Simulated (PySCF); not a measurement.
# Dipole moment and polarisability of `C/C=C\C(F)F`

C4H6F2.
Geometry (GFN2-xTB, Å), atoms numbered from 1 in this order:
```xyz
12
C4H6F2 angstrom
C      1.5594   -0.3535   -0.1165
C      0.6076    0.7368   -0.4647
C     -0.6922    0.7568   -0.2118
C     -1.4349   -0.3396    0.4910
F     -1.4663   -1.4875   -0.2447
F     -2.7290    0.0117    0.6853
H      1.0946   -1.1309    0.4817
H      1.9372   -0.8064   -1.0327
H      2.4127    0.0562    0.4225
H      1.0430    1.5770   -0.9889
H     -1.3162    1.5798   -0.5246
H     -1.0149   -0.6011    1.4773
```

Level: PBE0/def2-SVPD (PySCF), static field, nuclei fixed, core orbitals frozen in the response. The polarisability tensor in these axes (au):

```
x   64.82 -1.05 -4.13
y   -1.05 47.24 -2.17
z   -4.13 -2.17 42.56
```

Problem. What are the eigenvalues, a third of the trace, and Δα (Δα² = ½Σ(αi − αj)² over the three pairs)?

Solution. Principal values 40.96, 48.08 and 65.58 au; mean 51.54 au = 7.64 Å³ = 8.50 × 10⁻⁴⁰ C²·m²/J; Δα = 21.95 au (43 % of the mean).

Problem. What is the dipole moment, and where does it point?

Solution. (2.58, 1.02, 0.32) D, 2.80 D in size, pointing from the negative to the positive side. Measured along this direction, the outermost atoms are F6 at the negative end and H9 at the positive end.

Problem. Estimate the molar refractivity from the static electronic polarisability.

Solution. Lorentz–Lorenz: R = (4π/3)N_A α = 2.5225 cm³/(mol·Å³) × 7.64 Å³ = 19.3 cm³/mol, in the limit of long wavelengths.

Problem. In a dilute gas of rigid molecules at 400 K, how does the orientational term μ²/3kT compare with the electronic polarisability?

Solution. In Gaussian units μ²/3kT = 47.25 Å³ against 7.64 Å³, a ratio of 6.19; the Debye molar polarisation (4π/3)N_A(α + μ²/3kT) is 138.4 cm³/mol, leaving out the vibrational part.

Problem. Refractivity n − 1 of an ideal gas of it at 273.15 K and 1 atm, from the electronic α?

Solution. N = p/kT = 2.6868 × 10¹⁹ cm⁻³, so n − 1 = 2π × N × 7.64 × 10⁻²⁴ cm³ = 1289 × 10⁻⁶ at long wavelengths, for an ideal gas.

Problem. What depolarisation ratio follows for Rayleigh scattering of linearly polarised light, taking the static tensor?

Solution. ρ = 3Δα²/(45ᾱ² + 4Δα²) = 1445.6/(119538 + 1927.5) = 0.0119.

Isolated species at its GFN2-xTB geometry (one conformer only).

The TDDFT PBE0/def2-SVPD run behind this (12 atoms in its input) took 12 s (wall time) on one thread of Intel Xeon 6975P-C, with a peak memory of 0.73 GiB. The host was shared with other jobs.
